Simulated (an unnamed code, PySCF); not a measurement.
Species: sum formula H7SiN3O, net charge 0, singlet state. 
Coordinates optimised at B3LYP-D3(BJ)/def2-TZVP (unnamed code):
SMILES: N[Si](N)(N)O
```xyz
12

N     -0.8475     1.3838    -0.5632
Si    -0.0011     0.0044    -0.0139
N     -1.1967    -1.1833     0.2732
N      0.9196    -0.0129     1.4433
O      1.1050    -0.1937    -1.2296
H     -1.6142     1.7785    -0.0458
H     -0.3994     2.0570    -1.1619
H     -0.9787    -2.0404     0.7541
H     -1.9672    -1.2921    -0.3655
H      1.7672     0.5298     1.5030
H      0.4419    -0.0250     2.3311
H      1.7983    -0.8347    -1.0569
```


Property: enthalpy of formation at 298 K (from the atomisation energy, B3LYP-D3(BJ)/def2-TZVP harmonic zero-point and thermal terms from PySCF, and the atoms' enthalpies of formation in the G2/97 table, which holds older values for B and Si; no spin-orbit terms, and no core term in the frozen-core levels), in kJ/mol. Correlated levels leave the core frozen unless marked. UHF or UKS for open shells. No spin-orbit coupling. Non-relativistic unless marked X2C. The coupled-cluster limit lacks core correlation, which all-electron functionals hold. Basis-set limits of correlation are two-point, X^-3; Hartree-Fock from the larger set.

| level | program | enthalpy of formation at 298 K (kJ/mol) |
|---|---|---|
| HF/STO-3G | unnamed code | 905.1 |
| HF/6-31G | unnamed code | 1362.5 |
| HF/6-31G* | unnamed code | 1000.4 |
| HF/cc-pV(D+d)Z | unnamed code | 996.5 |

Task: What does CCSD(T)/CBS(aug-cc-pV(T+d)Z,aug-cc-pV(Q+d)Z) (unnamed code) give?

Result: -624.4 kJ/mol, so HF/cc-pV(D+d)Z differs from it by 1620.9 kJ/mol.
